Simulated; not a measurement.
Reaction: HOCl (SMILES OCl) + H+ → H2OCl+ (SMILES [OH2+]Cl)
Each species at its own B3LYP-D3(BJ)/def2-TZVP minimum.

Total energies in hartree. Radicals and triplets start from unrestricted determinants; spin-orbit coupling is neglected. Cores are frozen in correlated methods. No relativity.

```csv
species,HF/cc-pV(T+d)Z,CCSD(T)/cc-pV(T+d)Z,HF/cc-pV(Q+d)Z,CCSD(T)/cc-pV(Q+d)Z,CCSDT(Q)/cc-pV(T+d)Z
1: HOCl (SMILES OCl),-534.92059,-535.39768,-534.93096,-535.44656,-535.39929
2: H2OCl+ (SMILES [OH2+]Cl),-535.18136,-535.65659,-535.19160,-535.70214,-535.65817
```

Work out the proton affinity (enthalpy at 298 K, B3LYP-D3(BJ) rigid-rotor harmonic-oscillator terms), positive where energy is released in kcal/mol: take Hartree-Fock from cc-pV(Q+d)Z, extrapolate the CCSD(T) correlation energy as X^-3 (X = 3, 4), and add CCSDT(Q) - CCSD(T) in cc-pV(T+d)Z. The further terms named in the bracket sum to -0.01023 hartree. 1 hartree = 627.51 kcal/mol.


Species 1: correlation (64·(-0.51560) - 27·(-0.47709))/37 = -0.54370; step -0.00161; E1 = -534.93096 + (-0.54370) + (-0.00161) = -535.47627
H+ has no electrons: E = 0
Species 2: correlation (64·(-0.51054) - 27·(-0.47523))/37 = -0.53631; step -0.00158; E2 = -535.19160 + (-0.53631) + (-0.00158) = -535.72949
+1·E1 -1·E2 -0.01023 = 0.24299 hartree = 152.5 kcal/mol.
